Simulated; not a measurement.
PBE against PBE0 for BF3. Each level is taken at its own relaxed geometries (where no basis is named, def2-TZVP; DFT functionals carry a dispersion term only where D3 is named).

The structure compared is the lowest at PBE0 among those that both levels reach and that pass the checks made (modes over 15 cm⁻¹, clear bonding, no singlet with degenerate open orbitals and, where defined, T1 under 0.022 for singlets or 0.03 for open shells and <S²> within 0.1 of the pure value). Its geometry at PBE0:

```xyz
4

B      0.0000     0.0000     0.0000
F     -1.1153    -0.6894     0.0018
F      0.0191     1.2147    -0.4933
F      1.0962    -0.5253     0.4915
```
Charge 0, spin multiplicity 1.

| quantity | PBE | r2SCAN | B3LYP (VWN5) | PBE0 | PBE − PBE0 |
|---|---|---|---|---|---|
| mean F–B bond of the singlet (Å) | 1.325 | 1.314 | 1.316 | 1.311 | +0.014 |
| highest mode of the singlet (cm⁻¹) | 1421 | 1474 | 1459 | 1487 | -66 |
| harmonic zero-point energy of the singlet (kcal/mol) | 7.54 | 7.82 | 7.77 | 7.88 | -0.33 |

Singlets are unrestricted at PBE, r2SCAN, B3LYP (VWN5), PBE0. Only some starts were tried; other isomers or loose complexes may lie lower. Multiplicity 3 is left out (unconverged or unlike at the two levels, or too high above the lowest end found). Multiplicity 5 is left out (unconverged or unlike at the two levels, or too high above the lowest end found). Modes are matched by rank, not by symmetry. 

PBE0 is itself an approximate functional, so these are differences between two approximations. Differences are taken before rounding.
Bonds are judged by distance (1.2 times the sum of covalent radii, 1.32 for bridging hydrogen, 1.5 where pieces are held stiffly; atoms across a flat four-ring of two O, N, S or halogen bridges, and doubly bridged s-block atoms, are not joined).
